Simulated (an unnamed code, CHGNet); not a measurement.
# Enthalpy of formation of chalcopyrite AgGaSe2 at several levels of theory

No measured value is used here.

**Question.** Put these levels in order of the enthalpy of formation that they give for chalcopyrite AgGaSe2, smallest first: CHGNet-r²SCAN, LDA (unnamed code), PBE (unnamed code).

**Answer.** CHGNet-r²SCAN (-0.546 eV/atom), PBE (-0.453 eV/atom), LDA (-0.394 eV/atom)

Trigonal selenium, one of the reference elements, has a cell well above its measured volume in PBE and well below it in LDA. Each level is taken at its own relaxed cell. The unnamed code's density-functional and Hartree–Fock values are scalar-relativistic unless marked +SOC, with PAW data made under PBE.

Machine-learned potentials (CHGNet-r²SCAN) are trained on DFT data: a solid inside that data is no test of them.
